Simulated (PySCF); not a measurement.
# C2H5O− (ethanolate) at 6 levels

Aim: a comparison of 6 runs (B2PLYP/def2-SVPD, BLYP/def2-SVPD, CAM-B3LYP/def2-SVPD, PBE/def2-SVPD, revPBE/def2-SVPD, wB97M-V/def2-SVPD) of C2H5O− (ethanolate). 

The results are computed with PySCF 2.14.0.

1 further run of the same task is left out (set aside as unsound or not needed). Runs told in other sessions of the task aren't counted.

**1. The structure to begin with**

C2H5O− has 8 atoms, charge -1, and is taken as a singlet. As SMILES, `CC[O-]`. The shape is that of a GFN2-xTB optimisation.

Bond lengths: C1–C2 1.579 Å, C2–O3 1.295 Å, C1–H4 1.094 Å, C1–H5 1.090 Å, C1–H6 1.090 Å, C2–H7 1.162 Å, C2–H8 1.162 Å. Some angles: C1–C2–O3 116.1°, C1–C2–H7 103.6°, C1–C2–H8 103.6°, O3–C2–H7 114.7°, O3–C2–H8 114.7°, C2–C1–H4 111.2°, C2–C1–H5 109.6°, C2–C1–H6 109.6°, H7–C2–H8 102.5°, H4–C1–H5 109.1°.

**2. A single-point energy at B2PLYP/def2-SVPD (run 1)**

Input file input.xyz:

```xyz
8
C2H5O
C     -0.446280     0.594230    -0.263520
C      0.477670    -0.570660     0.267650
O      1.695330    -0.242880     0.563060
H     -1.454700     0.230950    -0.482150
H     -0.015560     1.016440    -1.170930
H     -0.506470     1.382800     0.486080
H      0.380600    -1.390740    -0.549500
H     -0.130580    -1.020160     1.149300
```

Input file run.py:

```python
# CC[O-]
from pyscf import gto, dft, mp

mol = gto.M(
    atom='input.xyz',
    charge=-1,
    verbose=4,
    basis='def2-svpd',
    max_memory=1860,
)

mf = dft.RKS(mol, xc='0.53*HF + 0.47*B88, 0.73*LYP')
mf.grids.level = 5
mf.conv_tol = 1e-10
mf.kernel()
if not mf.converged:
    mf = mf.newton().run(mf.mo_coeff, mf.mo_occ)

pt = mp.MP2(mf, frozen=3).run()
e_final = mf.e_tot + 0.27 * pt.e_corr
print('PT2 part  %.8f' % (0.27 * pt.e_corr))
print('E(%s) = %.9f' % ('B2PLYP', e_final))
```

Launch:

```sh
$ OMP_NUM_THREADS=1 python run.py
```

Output:

```text
<dir> SyntaxWarning: invalid escape sequence '\W'
  S = {(paw_set(r)[0], bool(re.search(r"spin_orbit\W+true|paw_fr", str((r.get("files") or {}).get("input") or "")) or re.search("(?i)spin.orbit\W+(value\W+)?(true|yes)|value\W+spin-orbit", json.dumps(r.get("inputs"), default=str)))) for r in records}

PySCF version 2.14.0

[... 80 lines left out ...]
converged SCF energy = -153.989259140663
[... 1 line left out ...]
******** <class 'pyscf.mp.mp2.RMP2'> ********
nocc = 10, nmo = 100
frozen orbitals 3
E(RMP2) = -154.63231069698  E_corr = -0.643051556316222
E(SCS-RMP2) = -154.621947339672  E_corr = -0.632688199008431
E_corr(same-spin) = -0.160354232966579
E_corr(oppo-spin) = -0.482697323349643
PT2 part  -0.17362392
E(B2PLYP) = -154.162883061
```

Wall time 20 s (1 thread of Arm Neoverse V1, shared host); peak memory 0.52 GiB.

**3. The energy at BLYP/def2-SVPD (run 2)**

Input file input.py:

```python
from pyscf import gto, dft

system = gto.M(
    atom='''
C       -0.446280       0.594230      -0.263520
C        0.477670      -0.570660       0.267650
O        1.695330      -0.242880       0.563060
H       -1.454700       0.230950      -0.482150
H       -0.015560       1.016440      -1.170930
H       -0.506470       1.382800       0.486080
H        0.380600      -1.390740      -0.549500
H       -0.130580      -1.020160       1.149300
''',
    verbose=3,
    max_memory=1860,
    charge=-1,
    basis='def2-svpd',
)

myscf = dft.RKS(system, xc='blyp')
myscf.conv_tol = 1e-10
myscf.grids.level = 5
myscf.kernel()
if not myscf.converged:
    myscf = myscf.newton().run(myscf.mo_coeff, myscf.mo_occ)

e_final = myscf.e_tot
print('E = %.10f Eh' % e_final)
```

Launch:

```sh
$ OMP_NUM_THREADS=1 python input.py
```

Output:

```text
<dir> SyntaxWarning: invalid escape sequence '\W'
  S = {(paw_set(r)[0], bool(re.search(r"spin_orbit\W+true|paw_fr", str((r.get("files") or {}).get("input") or "")) or re.search("(?i)spin.orbit\W+(value\W+)?(true|yes)|value\W+spin-orbit", json.dumps(r.get("inputs"), default=str)))) for r in records}
converged SCF energy = -154.263982603074
E = -154.2639826031 Eh
```

It took 20 s on 1 thread of Arm Neoverse V1, shared host; peak memory 0.52 GiB.

**4. The energy at CAM-B3LYP/def2-SVPD (run 3)**

Input file job.py:

```python
from pyscf import gto, dft

system = gto.M(
    atom='''
C       -0.446280       0.594230      -0.263520
C        0.477670      -0.570660       0.267650
O        1.695330      -0.242880       0.563060
H       -1.454700       0.230950      -0.482150
H       -0.015560       1.016440      -1.170930
H       -0.506470       1.382800       0.486080
H        0.380600      -1.390740      -0.549500
H       -0.130580      -1.020160       1.149300
''',
    max_memory=1860,
    charge=-1,
    verbose=3,
    basis='def2-svpd',
)

calc0 = dft.RKS(system, xc='cam-b3lyp')
calc0.grids.level = 5
calc0.conv_tol = 1e-10
calc0.kernel()
if not calc0.converged:
    calc0 = calc0.newton().run(calc0.mo_coeff, calc0.mo_occ)

e_final = calc0.e_tot
print('E(%s) = %.9f' % ('CAM-B3LYP', e_final))
```

Launch:

```sh
$ OMP_NUM_THREADS=1 python job.py
```

Output:

```text
<dir> SyntaxWarning: invalid escape sequence '\W'
  S = {(paw_set(r)[0], bool(re.search(r"spin_orbit\W+true|paw_fr", str((r.get("files") or {}).get("input") or "")) or re.search("(?i)spin.orbit\W+(value\W+)?(true|yes)|value\W+spin-orbit", json.dumps(r.get("inputs"), default=str)))) for r in records}
converged SCF energy = -154.248529229626
E(CAM-B3LYP) = -154.248529230
```

Run time: 30 s. Hardware: 1 thread of Arm Neoverse V1, shared host; peak memory 0.52 GiB.

Runs 4 to 5 aren't shown in full; the table further down has their settings and results.

**5. A single-point energy at wB97M-V/def2-SVPD (run 6)**

Input file input.py:

```python
from pyscf import gto, dft

mol = gto.M(
    atom='''
C     -0.843347     1.122932    -0.497981
C      0.902665    -1.078391     0.505785
O      3.203709    -0.458977     1.064029
H     -2.748985     0.436432    -0.911131
H     -0.029404     1.920793    -2.212737
H     -0.957090     2.613113     0.918558
H      0.719230    -2.628118    -1.038405
H     -0.246760    -1.927823     2.171862
''',
    verbose=4,
    spin=0,
    max_memory=1860,
    charge=-1,
    basis='def2-svpd',
    unit='bohr',
)

mf = dft.RKS(mol, xc='wb97m-v')
mf.grids.level = 5
mf.conv_tol = 1e-10
mf.nlcgrids.level = 1
mf.kernel()
if not mf.converged:
    mf = mf.newton().run(mf.mo_coeff, mf.mo_occ)

energy = mf.e_tot
print('E = %.10f Eh' % energy)
```

Launch:

```sh
$ OMP_NUM_THREADS=1 python input.py
```

Output:

```text
<dir> SyntaxWarning: invalid escape sequence '\W'
  S = {(paw_set(r)[0], bool(re.search(r"spin_orbit\W+true|paw_fr", str((r.get("files") or {}).get("input") or "")) or re.search("(?i)spin.orbit\W+(value\W+)?(true|yes)|value\W+spin-orbit", json.dumps(r.get("inputs"), default=str)))) for r in records}

PySCF version 2.14.0

[... 90 lines left out ...]
converged SCF energy = -154.241724937816
E = -154.2417249378 Eh
```

It took 98 s on 1 thread of Arm Neoverse V1, shared host; peak memory 0.57 GiB.

**6. All runs side by side**

```csv
run,level,frozen core orbitals,nlc grid,energy (Eh),HOMO energy (eV),LUMO energy (eV),HOMO–LUMO gap (eV),wall time
1,B2PLYP/def2-SVPD,3,–,-154.162883,-0.88,5.71,6.58,20 s
2,BLYP/def2-SVPD,–,–,-154.263983,1.71,4.46,2.75,20 s
3,CAM-B3LYP/def2-SVPD,–,–,-154.248529,-0.99,5.68,6.68,30 s
4,PBE/def2-SVPD,–,–,-154.134482,1.67,4.47,2.81,20 s
5,revPBE/def2-SVPD,–,–,-154.278979,1.73,4.53,2.79,20 s
6,wB97M-V/def2-SVPD,–,1,-154.241725,-1.94,6.10,8.03,98 s
```

**7. Summary of results**

```
                                                    quantity          value
                                         run 6: total energy  -154.24172 Eh
                                          run 6: HOMO energy       -1.94 eV
                                          run 6: LUMO energy        6.10 eV
run 6: HOMO–LUMO gap (to an unbound level, set by the basis)        8.03 eV
```

In words: The HOMO–LUMO gap runs from 2.75 eV (BLYP/def2-SVPD) to 8.03 eV (wB97M-V/def2-SVPD). The empty levels of an anion lie above zero and hang on the basis. Totals of different functionals can't be ranked against each other. In runs 2, 4, 5 the HOMO lies above zero, from self-interaction, a short basis or an electron that isn't bound. All runs together took 3.5 min, the longest 98 s.
